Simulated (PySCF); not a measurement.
Lewis adducts of In(H)3. All species are isolated molecules in the gas phase. One relaxed conformer stands for each flexible species; it need not be the lowest. Strings in code marks are SMILES.

Calculation: B3LYP-D3(BJ)/def2-TZVP // PBE0-D4/def2-SVP (PySCF). B3LYP has the VWN-RPA correlation part, as in Gaussian. 

```json
[
 {"species": "adduct with H2O", "HOMO–LUMO gap (eV)": "6.10", "LUMO (eV)": "[?]"},
 {"species": "free base NCH (`N#C`)", "HOMO–LUMO gap (eV)": "[?]", "LUMO (eV)": "-0.08"},
 {"species": "adduct with CH3CN ([In(H)3(CH3CN)])", "HOMO–LUMO gap (eV)": "6.32", "LUMO (eV)": "-0.63"},
 {"species": "adduct with S(CH3)2 ([In(H)3(S(CH3)2)])", "HOMO–LUMO gap (eV)": "6.76", "LUMO (eV)": "-0.49"}
]
```

Problem. Some entries are withheld; supply them.

Solution. 
- adduct with H2O, LUMO (eV): -1.25
- free base NCH (`N#C`), HOMO–LUMO gap (eV): 10.03
